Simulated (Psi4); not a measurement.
C₄H₅ (SMILES [CH-]=C1CC1), charge -1, singlet, at a GFN2-xTB geometry (a gas-phase anion, which may not be bound at this level).

The Psi4 input:
```
memory 2 GB

molecule mol {
-1 1
C    -0.004777   -0.008469    0.427331
C    -0.001740   -0.769514   -0.833853
C     0.020257    0.754235   -0.884483
C    -0.020486   -0.113090    1.733287
H    -0.907818   -1.268940   -1.192104
H     0.897518   -1.294348   -1.172425
H     0.936283    1.226025   -1.251408
H    -0.873917    1.251501   -1.271141
H    -0.011584    0.906790    2.233392
}

set {
  basis 6-31g
  reference uks
}

energy('r2scan')
print_variables()
```

Problem. Give the number of basis functions at the level R2SCAN/6-31G (Psi4).

Solution. 46

Problem. What is the computed nuclear repulsion energy (R2SCAN/6-31G)?

Solution. 101.4742 Eh

The nuclear repulsion energy follows from the geometry alone, whatever the functional, the basis or the charge; the number of basis functions follows from the basis and the atoms.
